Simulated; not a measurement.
# Rock-salt InTe (high-pressure phase)

All values below come from PBE-D3(BJ) (PAW).

Settings: plane-wave cutoff 520 eV, scalar-relativistic PAW data made under PBE.

Cell: relaxed at this level.

For rock-salt InTe (high-pressure phase), the equilibrium lattice constant a is 6.189 Å.

Spin–orbit coupling is not included.

The computed numbers hold no vibrational or temperature effects.

Computing time: about 29 core-seconds (a rough figure).
